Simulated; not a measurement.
Pulling on the S1–H2 bond in H2S (SMILES S) (multiplicity 1 held, fragments rigid). Energies count from the point at 1.343 Å.
Geometry at that point (charge 0, multiplicity 1):
```xyz
3

S     -0.0004     0.1031     0.0000
H     -0.9673    -0.8283     0.0000
H      0.9732    -0.8214     0.0000
```

Restricted levels (R-, RO-) in cc, def2 and unpolarised 6-31G sets keep to the state of the molecule at rest. Unrestricted levels (U-) break spin symmetry where that is lower. Active spaces are followed from a long bond inwards. Levels need not reach the same state.

Frozen-core correlation.

Programs: an electronic-structure code (Gaussian basis) for Hartree–Fock, density functionals and correlated methods.

Energies in kcal/mol.

```tsv
R (Å)	R-MP2/cc-pV(D+d)Z	U-SCS-MP2/cc-pV(D+d)Z	R-CCSD/cc-pV(D+d)Z	FIC-MRCISD on CASSCF(4,3)/cc-pV(D+d)Z	FIC-MRCISD+Q on CASSCF(4,3)/cc-pV(D+d)Z
1.074	38.2	38.5	38.7	38.4	38.9
1.208	7.3	7.5	7.6	7.8	7.8
1.343	0.0	0.0	0.0	0.0	0.0
1.477	4.8	4.6	4.4	4.1	4.2
1.611	15.5	15.1	14.4	13.9	14.0
1.813	35.6	36.5	32.9	31.7	31.9
2.014	55.7	64.5	50.7	48.5	48.9
2.350	83.7	81.5	73.4	69.1	69.6
2.685	103.4	86.4	87.0	80.3	80.9
3.088	116.8	88.2	95.0	85.9	86.5
3.625	120.7	88.7	99.0	88.1	88.7
4.296	110.2	88.9	100.4	88.6	89.2
```

Doubts at one or more of the structures used: a restricted determinant that unrestricted orbitals would lower (R-MP2/cc-pV(D+d)Z, R-CCSD/cc-pV(D+d)Z); a spin-contaminated determinant (U-SCS-MP2/cc-pV(D+d)Z); other coupled-cluster roots lie near (R-CCSD/cc-pV(D+d)Z); active orbitals that take no part (FIC-MRCISD on CASSCF(4,3)/cc-pV(D+d)Z, FIC-MRCISD+Q on CASSCF(4,3)/cc-pV(D+d)Z).

The program is a code for electronic structure.
